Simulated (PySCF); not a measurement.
# Partners of bromide

Gas-phase complexes of bromide (charge -1), each in one structure from a short search with a few starts, optimised by PBE0-D3(BJ)/def2-SVPD or PBE0-D3(BJ)/def2-TZVPD; other ways of binding may lie lower. Energies in kcal/mol, wB97M-D3(BJ)/def2-TZVPD, counterpoise-corrected (PySCF): interaction is complex less parts frozen as they stand in it, binding adds what it costs to deform them. Contacts are written partner···bromide; electrostatic, Pauli and orbital are terms of the uncorrected same energy, whose rest is dispersion or correlation.

1 other partner is left out, for which the search missed the form known or expected to bind best.

Frequency runs check only 5 of the 7 structures; these show no clear imaginary mode.

Q: Order these partners of bromide by binding energy, strongest first: hydrogen fluoride, hydrogen bromide, acetonitrile, ammonia, sulfur trioxide, acetylene, formic acid.

A: sulfur trioxide (-39.0), hydrogen fluoride (-19.8), hydrogen bromide (-19.4), formic acid (-17.1), acetonitrile (-12.3), acetylene (-8.5), ammonia (-7.1).
```csv
partner,contact,distance (Å),binding,interaction,electrostatic,Pauli,orbital
sulfur trioxide,S···Br,2.41,-39.0,-57.6,-87.4,122.4,-91.1
hydrogen fluoride,H···Br,2.08,-19.8,-21.2,-24.9,17.7,-13.5
hydrogen bromide,H···Br,1.71,-19.4,-36.0,-42.6,72.6,-65.3
formic acid,H···Br,2.08,-17.1,-20.6,-25.1,22.4,-17.1
acetonitrile,H···Br,2.49,-12.3,-12.7,-16.1,10.7,-6.5
acetylene,H···Br,2.44,-8.5,-8.9,-11.3,10.6,-7.6
ammonia,H···Br,2.55,-7.1,-7.4,-9.6,7.1,-4.3
```

Run times: 12 timed runs behind this (inputs of 3 to 7 atoms) needed 8.1 s to 5.2 min of wall time each (median 48 s), on one thread of various Arm Neoverse and Intel Xeon processors. The hosts were shared with other jobs.
